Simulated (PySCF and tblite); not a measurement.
Values are calculated unless marked as measured or tabulated.
System: C₃H₆OS, numbered as in [CH2:1]1[CH2:2][S:3][CH2:4][O:5]1.

The path came from a restrained scan, a climbing-image band and a saddle search at GFN2-xTB; energies are BHandHLYP/pcSseg-1 + D3(BJ)//PBE0-D3(BJ)/def2-SVP, thermal terms GFN2-xTB. Rates follow Eyring's equation with the number of equivalent paths and no tunnelling. Run with tblite and PySCF.

Task: Estimate the barrier and the room-temperature rate of the inversion of the 5-membered ring (1–2–3–4–5).

Result: The electronic barrier is 1.8 kcal/mol and ΔG‡(298 K) 1.6 kcal/mol, over a C1 saddle (between envelope and twist) with an imaginary mode of 126i cm⁻¹ (GFN2-xTB). With 2 equivalent paths, k is 7.7×10¹¹ s⁻¹, a mean lifetime of the start of 1.3 ps against this motion.

The run behind this (11 atoms in its input) took 81 s of wall time on one thread of Arm Neoverse V1, with a peak memory of 0.58 GiB. The host was shared, so the time is rough.
